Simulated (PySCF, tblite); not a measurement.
Dissociation curve of CHF₃, SMILES FC(F)F. The C2–H5 bond (C2 also carries F, F, F; H5 carries nothing else) is pulled apart rigidly from the PBE0/def2-TZVP optimised geometry. Each curve is given relative to its own lowest point near equilibrium.

```csv
R / Å,A,B,C
0.81,59.2,56.4,53.8
0.87,31.8,30.4,28.1
0.94,13.0,12.3,10.5
0.98,6.7,6.1,4.8
1.03,2.1,1.7,1.0
1.07,0.3,0.2,0.0
1.09,0.0,0.0,0.1
1.13,0.2,0.5,1.2
1.17,1.2,2.0,3.3
1.19,2.1,3.1,4.7
1.28,7.4,9.7,13.0
1.34,11.9,15.4,19.7
1.46,22.3,28.1,34.9
1.65,39.9,49.3,60.3
1.81,54.5,66.3,80.9
1.96,67.1,80.9,98.9
2.18,83.2,99.4,122.4
2.40,96.3,114.8,142.5
2.70,109.3,131.2,165.1
2.97,117.0,142.3,181.3
3.24,—,150.7,194.5
```

Energies in kcal/mol.

Problem. Assign the columns to these levels of theory: tblite 0.5.0 with GFN2-xTB, 300 K electronic temperature; RHF/def2-TZVP in PySCF; restricted PBE0/def2-TZVP (PySCF).

Solution. A is GFN2-xTB; B is RKS-PBE0; C is RHF.

Dashes: no converged value, or the column stops at the first point that the program doubted or that broke a chosen test of continuity, which isn't proof of a fault.

The restricted form behind RKS-PBE0, RHF keeps the bonding electrons paired and can't separate into open-shell fragments.
